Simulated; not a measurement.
in.yaml

```yaml
crystal:
  periodic: [false, false, false]
  atoms:
    - {symbol: Br, position_ang: [-1.899715, 0.234988, 0.000000]}
    - {symbol: H, position_ang: [-0.110715, 0.234988, 0.000000]}
    - {symbol: O, position_ang: [0.879285, 0.234988, 0.000000]}
    - {symbol: H, position_ang: [1.131144, -0.704963, 0.000000]}
basis:
  gaussian: {orbitals: cc-pVDZ, fitting: {mean_field: def2-universal-jkfit}}
magnetization: {spin_polarized: false, initial_magnetization: 1}
hamiltonian: {xc: r2scan}
correlation: {method: sc_nevpt2, electrons: valence, active_space: {window: {electrons: 3, orbitals: 3}}}
```

```sh
$ dft run in.yaml --threads 1 --pin off --events-out ev --progress --plain --max-ram 2393MiB
```

Task: What does the program do with this input?

Result: Refused. The input was made wrong on purpose (active space on a functional), so the run isn't a sound calculation of what was asked.
```
Error: invalid value for `correlation.active_space`: it starts from restricted Hartree–Fock orbitals; set hamiltonian.xc: hf without magnetization.spin_polarized
```

Timing: the run behind this (4 atoms in its input) lasted 0.06 s of wall time on one thread of AMD EPYC 7R43. The host was shared with other jobs. The program was a development build.
